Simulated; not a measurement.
A set of cells, compared by their volume per atom.

Cell A: AgW (CsCl type, Pm-3m), 2 atoms in the cell; this is a structure built by hand that this text hasn't matched to a measured one; spin state with PBE: run without spin, k-point mesh 16×16×16 on the run's own vectors.
```xyz
2
Lattice="3.2179 0.0000 0.0000 0.0000 3.2179 0.0000 0.0000 0.0000 3.2179" Properties=species:S:1:pos:R:3 pbc="T T T"
Ag     0.0000     0.0000     0.0000
W      1.6089     1.6089     1.6089
```

Cell B: AgW (P4/mmm), 2 atoms in the cell; this is a structure built by hand that this text hasn't matched to a measured one; spin state with PBE: run without spin, k-point mesh 16×16×12 on the run's own vectors.
```
CELL_PARAMETERS angstrom
      2.69452     0.00000     0.00000
      0.00000     2.69452     0.00000
      0.00000     0.00000     4.55530
ATOMIC_POSITIONS crystal
  Ag 0.00000 0.00000 0.00000
  W  0.50000 0.50000 0.50000
```

Computed with an electronic-structure code (plane waves, PAW), the program's default PAW set. Each column's cells are at rest at that level. Cells are local rest points, mostly with their start's symmetry. The meshes named are those of the closing points.

Values (Å³):

```json
[
 {"system": "A", "PBE": "16.66", "r2SCAN (own geometry)": "16.30"},
 {"system": "B", "PBE": "16.54", "r2SCAN (own geometry)": "16.20"}
]
```

With PBE the value of A exceeds that of B by 0.12 Å³. With r2SCAN (own geometry) the value of A exceeds that of B by 0.1 Å³.

The program is a quantum-chemistry and plane-wave code.
